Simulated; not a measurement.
Species: C$_{5}$H$_{11}$O, net charge 0, doublet state. It need not be the lowest isomer of its formula. SMILES: OC[CH]CCC
Structure (B3LYP-D3(BJ)/def2-TZVP minimum search):
```
C
H 1 1.0944
H 1 1.0967 2 106.80
C 1 1.4859 2 110.09 3 119.21
H 4 1.0852 1 119.54 2 34.99
C 4 1.4833 5 116.87 1 -166.26
H 6 1.0984 4 111.61 5 75.02
H 6 1.0999 7 106.50 4 -119.99
O 6 1.4289 7 104.43 8 -117.44
H 9 0.9642 6 107.49 7 -170.82
C 1 1.5455 2 108.21 3 -115.99
H 11 1.0935 1 108.89 2 -65.32
H 11 1.0936 12 106.39 1 117.39
C 11 1.5252 12 110.02 13 118.96
H 14 1.0914 11 111.35 12 -58.45
H 14 1.0926 15 107.79 11 122.07
H 14 1.0926 15 107.79 16 115.88
```
Charge 0, spin multiplicity 2.


Property: enthalpy of formation at 298 K (from the atomisation energy, B3LYP-D3(BJ)/def2-TZVP harmonic zero-point and thermal terms from the program, and the atoms' enthalpies of formation in the G2/97 table; no spin-orbit terms, and no core term in the frozen-core levels), in kJ/mol. Cores are frozen in the correlated levels unless marked. UHF or UKS for open shells. No spin-orbit coupling. Non-relativistic. The coupled-cluster limit lacks core correlation, which all-electron functionals hold. CBS marks a two-point X^-3 extrapolation of the correlation energy; Hartree-Fock from the larger set. The bracket is a focal-point correction in the basis named.

```json
[
 {"level": "SVWN5/def2-TZVPD", "program": "unnamed code", "enthalpy of formation at 298 K (kJ/mol)": "-1032.5"}
]
```

**Question.** Predict the RI-MP2/CBS(cc-pVTZ,cc-pVQZ)+[CCSD(T)-MP2]/cc-pVTZ result.

**Answer.** -93.9 kJ/mol
